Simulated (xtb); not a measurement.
# C5H6 (SMILES C=C1C=C1C), run twice

Aim: energy and gradient of C5H6 at GFN-FF.

The calculation is run with xtb 6.7.1.

2 further runs of the same task are left out: 2 that didn't finish.

## Step 1: Starting point

C5H6: 11 atoms, total charge 0, spin state singlet. As SMILES, `C=C1C=C1C`. Geometry: relaxed at PBE0-D4/def2-TZVP.

Bond lengths: C1–C2 1.327 Å, C2–C3 1.430 Å, C2–C4 1.433 Å, C3–C4 1.317 Å, C4–C5 1.466 Å, C1–H6 1.082 Å, C1–H7 1.082 Å, C3–H8 1.078 Å, C5–H9 1.094 Å, C5–H10 1.090 Å, C5–H11 1.094 Å. Some angles: C1–C2–C3 153.1°, C1–C2–C4 152.2°, C3–C2–C4 54.8°, C2–C3–C4 62.7°, C2–C4–C3 62.5°, C2–C4–C5 147.3°, C3–C4–C5 150.2°, C2–C1–H6 121.0°, C2–C1–H7 120.8°, C2–C3–H8 149.1°.

## Step 2: Try one

Input file struc.tmol:

```
$coord
     -2.870682955919      1.572441108301      2.350063408585  c
     -1.132134921263      0.017763425571      1.428821922830  c
      0.322198304249     -2.259167581990      1.459813431273  c
      0.750410244089     -0.657624691370     -0.396275568334  c
      2.117627095256      0.039684248617     -2.702119385602  c
     -3.909843351851      1.103600056781      4.048171304173  h
     -3.872048829358      1.103600056781      4.048171304173  h
      0.769874423173     -4.035888084363      2.352142107322  h
      3.088946323313      1.842671944123     -2.424329645282  h
      3.494292577046     -1.394239934749     -3.244848728595  h
      0.780078944246      0.317096043712     -4.253017616083  h
$end
```

Run with:

```
$ xtb struc.tmol --gff --grad > xtb.out 2> xtb.err
```

What it wrote:

```text
* xtb version 6.7.1
[...]
         ::                     SUMMARY                     ::
         :::::::::::::::::::::::::::::::::::::::::::::::::::::
         :: total energy              43.910803120704 Eh    ::
         :: gradient norm           1764.190650328806 Eh/a0 ::
         ::.................................................::
         :: bond energy               -2.037360638478 Eh    ::
         :: angle energy               0.169330786916 Eh    ::
         :: torsion energy             0.003658110203 Eh    ::
         :: repulsion energy          45.720577080394 Eh    ::
         :: electrostat energy        -0.003634031738 Eh    ::
         :: dispersion energy         -0.004472724206 Eh    ::
         :: HB energy                  0.000000000000 Eh    ::
         :: XB energy                  0.000000000000 Eh    ::
         :: bonded atm energy          0.062704537614 Eh    ::
         :: external energy            0.000000000000 Eh    ::
         :: add. restraining           0.000000000000 Eh    ::
         :: total charge               0.000000000000 e     ::
[...]
molecular dipole:
                 x           y           z       tot (Debye)
 q only:        0.127      -0.058      -0.113       0.457
           -------------------------------------------------
          | TOTAL ENERGY               43.910803120704 Eh   |
          | GRADIENT NORM            1764.190650328806 Eh/α |
           -------------------------------------------------
########################################################################
[WARNING] Runtime exception occurred
-1- gfnff_setup: Could not read topology file.
########################################################################
[...]
```

Standard error:

```text
normal termination of xtb
```

It took 0.022 s on 1 thread of Intel Xeon 6975P-C (Granite Rapids), shared host.

## Step 3: What went wrong

It ran to the end. The result can't be trusted all the same.

What is wrong: two atoms lie on top of or far too near each other. In place of `-3.872048829358      1.103600056781      4.048171304173  h`, `xtb struc.tmol --gff --grad > xtb.out 2> xtb.err` the sound input has `-3.287934484236      3.345760103650      1.420507127881  h`, `xtb struc.tmol --gff --chrg 0 --grad > xtb.out 2> xtb.err`. As the program read them, the closest atoms are 0.02 Å apart, against 1.08 Å in the sound input.

## Step 4: Second attempt

Edit struc.tmol of step 2 so:

```diff
@@ -7,3 +7,3 @@
      -3.909843351851      1.103600056781      4.048171304173  h
-     -3.872048829358      1.103600056781      4.048171304173  h
+     -3.287934484236      3.345760103650      1.420507127881  h
       0.769874423173     -4.035888084363      2.352142107322  h
```

Run with:

```
$ xtb struc.tmol --gff --chrg 0 --grad > xtb.out 2> xtb.err
```

What it wrote:

```text
* xtb version 6.7.1
[...]
         ::                     SUMMARY                     ::
         :::::::::::::::::::::::::::::::::::::::::::::::::::::
         :: total energy              -2.070915859962 Eh    ::
         :: gradient norm              0.024586256855 Eh/a0 ::
         ::.................................................::
         :: bond energy               -2.241138620764 Eh    ::
         :: angle energy               0.086328503744 Eh    ::
         :: torsion energy             0.000710866755 Eh    ::
         :: repulsion energy           0.091647790523 Eh    ::
         :: electrostat energy        -0.004170108652 Eh    ::
         :: dispersion energy         -0.004513960362 Eh    ::
         :: HB energy                  0.000000000000 Eh    ::
         :: XB energy                  0.000000000000 Eh    ::
         :: bonded atm energy          0.000219668795 Eh    ::
         :: external energy            0.000000000000 Eh    ::
         :: add. restraining           0.000000000000 Eh    ::
         :: total charge               0.000000000000 e     ::
[...]
molecular dipole:
                 x           y           z       tot (Debye)
 q only:        0.028       0.052      -0.079       0.250
           -------------------------------------------------
          | TOTAL ENERGY               -2.070915859962 Eh   |
          | GRADIENT NORM               0.024586256855 Eh/α |
           -------------------------------------------------
########################################################################
[WARNING] Runtime exception occurred
-1- gfnff_setup: Could not read topology file.
########################################################################
[...]
```

Standard error:

```text
normal termination of xtb
```

It took 0.021 s on 1 thread of Intel Xeon 6975P-C (Granite Rapids), shared host.

## Step 5: Outcome

At GFN-FF:

```
                           quantity          value
     steric energy (arbitrary zero)    -2.07092 Eh
dipole moment (from atomic charges)         0.25 D
                  dispersion energy  -11.85 kJ/mol
           largest force on an atom     0.877 eV/Å
```

In words: The first attempt's energy was +1251.226 eV off this one. The largest force is 0.88 eV/Å: the shape isn't a stationary point for this species at this level.
